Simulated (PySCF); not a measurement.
Screening by computed properties: pick the candidate that meets the target.

Species are written as SMILES; each is one conformer at its optimised geometry, gas phase (atoms past krypton carry core potentials, spin–orbit coupling is left out); the electronic structure was computed with PySCF and density fitting.

The conformers computed, where there is a choice (atom-mapped SMILES and torsion angles):
- `[O:1]=[CH:2][N:3]([SiH3:4])[SiH3:5]`: O1–C2–N3–Si4 179°
- `[PH2:1][SiH2:2][AsH2:3]`: H–P1–Si2–As3 -169°, H–P1–Si2–As3 -75°, H–As3–Si2–P1 167°, H–As3–Si2–P1 75°
- `[CH3:1][CH2:2][O:3][CH2:4][CH:5]=[O:6]`: C1–C2–O3–C4 178°, C2–O3–C4–C5 -77°, O3–C4–C5–O6 163°

The conformers of `FC(F)O[C@@H]1COCCO1` aren't listed.

Question: Wanted: vertical ionisation energy above 12 eV (ΔSCF PBE0/def2-SVPD) and lowest singlet excitation above 5.4 eV (TDDFT PBE0/def2-SVPD), at PBE0-D3(BJ)/def2-SVP geometries. Which candidate meets both?
A. `[O+]#[C-]->[Ru+]1234([Cl])(<-[C-]#[O+])<-[cH]5[cH]->1[cH]->2[cH-]->3[cH]->45`
B. `N#CC(F)C#N`
C. `O=CN([SiH3])[SiH3]`
D. `FC(O[C@H]1OCCOC1)F`
E. `c1ccccc1Cl`

Answer: B. Computed values:
```
                                                                     species  vertical ionisation energy  lowest singlet excitation
[O+]#[C-]->[Ru+]1234([Cl])(<-[C-]#[O+])<-[cH]5[cH]->1[cH]->2[cH-]->3[cH]->45                     8.30 eV                    3.16 eV
                                                                  c1ccccc1Cl                     9.08 eV                    5.27 eV
                                                          FC(O[C@H]1OCCOC1)F                     9.53 eV                    7.02 eV
                                                          O=CN([SiH3])[SiH3]                    10.17 eV                    5.52 eV
                                                                  N#CC(F)C#N                    13.03 eV                    6.85 eV
```

Question: Wanted: electronic spatial extent ⟨r²⟩ about the centre of nuclear charge above 800 bohr² (PBE0/def2-SVPD) and lowest triplet excitation (Tamm–Dancoff) below 4.5 eV (TDA PBE0/def2-SVPD), at PBE0-D3(BJ)/def2-SVP geometries. Which candidate meets both?
A. `Clc1ccccc1`
B. `N#CC(F)C#N`
C. `C(=O)N([SiH3])[SiH3]`
D. `P[SiH2][AsH2]`

Answer: A. Computed values:
```csv
species,electronic spatial extent ⟨r²⟩ about the centre of nuclear charge,lowest triplet excitation (Tamm–Dancoff)
N#CC(F)C#N,535 bohr²,5.76 eV
C(=O)N([SiH3])[SiH3],772 bohr²,4.97 eV
P[SiH2][AsH2],857 bohr²,5.30 eV
Clc1ccccc1,897 bohr²,3.97 eV
```

Question: Wanted: smallest rotational constant above 1.54 GHz (PBE0-D3(BJ)/def2-SVP) and HOMO–LUMO gap above 8 eV (PBE0/def2-SVPD), at PBE0-D3(BJ)/def2-SVP geometries. Which candidate meets both?
A. `N#CC(F)C#N`
B. `O=CN([SiH3])[SiH3]`
C. `P[SiH2][AsH2]`
D. `CCOCC=O`

Answer: A. Computed values:
| species | smallest rotational constant | HOMO–LUMO gap |
| --- | --- | --- |
| P[SiH2][AsH2] | 1.278 GHz | 7.25 eV |
| CCOCC=O | 1.506 GHz | 6.28 eV |
| O=CN([SiH3])[SiH3] | 1.583 GHz | 7.77 eV |
| N#CC(F)C#N | 2.045 GHz | 8.75 eV |

Question: Wanted: dipole moment below 1.4 D (PBE0/def2-SVPD) and static isotropic polarisability above 50 au (PBE0/def2-SVPD), at PBE0-D3(BJ)/def2-SVP geometries. Which candidate meets both?
A. `P[SiH2][AsH2]`
B. `Clc1ccccc1`
C. `C(COCC)=O`
D. `C(#N)C(C#N)F`

Answer: A. Computed values:
```csv
species,dipole moment,static isotropic polarisability
P[SiH2][AsH2],1.05 D,92.3 au
Clc1ccccc1,1.78 D,82.0 au
C(COCC)=O,2.37 D,58.5 au
C(#N)C(C#N)F,2.72 D,42.9 au
```

Wall times: PBE0-D3(BJ)/def2-SVP geometry optimisation (4 runs, 7 to 14 atoms), 12 to 65 s each; TDDFT PBE0/def2-SVPD (7 runs, 7 to 18 atoms), 26 s to 28 min each. They ran on one thread of Intel Xeon at 2.5 GHz or Intel Xeon at 2.6 GHz (where recorded). Each time covers all that its run computed. Some hosts were shared with other jobs, which can slow a run.
